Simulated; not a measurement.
The input, for the program:

```yaml
crystal:
  periodic: [false, false, false]
  atoms:
    - {symbol: O, position_ang: [0.000000, 0.000000, 0.000000]}
    - {symbol: Ga, position_ang: [0.000000, 0.000000, 1.671000]}
basis:
  gaussian: {orbitals: 6-31G}
total_charge: 1
magnetization: {spin_polarized: true, initial_magnetization: 2}
hamiltonian: {xc: {name: r2SCAN}}
```

```sh
$ dft run in.yaml --threads 1 --pin off --events-out ev --progress --plain --max-ram 2393MiB
```

The program prints:

```
333 factors; integrals over basis functions are off by at most 3.6e-4 eV
mean field evaluation 1: about -54383.5172 eV, gradient 6.5e1 eV
mean field evaluation 2: about -54235.6893 eV, gradient 1.3e2 eV
mean field evaluation 4: about -54401.0409 eV, gradient 1.4e1 eV
mean field evaluation 8: about -54402.0100 eV, gradient 7.3e-2 eV
mean field evaluation 16: about -54402.0084 eV, gradient 2.9e-5 eV
mean field -54402.00836367 eV, -1999.2369323590 hartree, gradient 2.9e-5 eV, S^2 2.007617; 1 other end points of the search recorded, 0 dependent functions left out
reference -54402.00838608 eV, -1999.2369331827 hartree; 20, 18 occupied and 18, 20 virtual orbitals, 333 factors
Total energy: -54402.00838608 eV, -1999.2369331827 hartree
```

Ran on 1 thread of Arm Neoverse V2, shared host: 2.4 s wall, 0.1 GiB peak host memory.
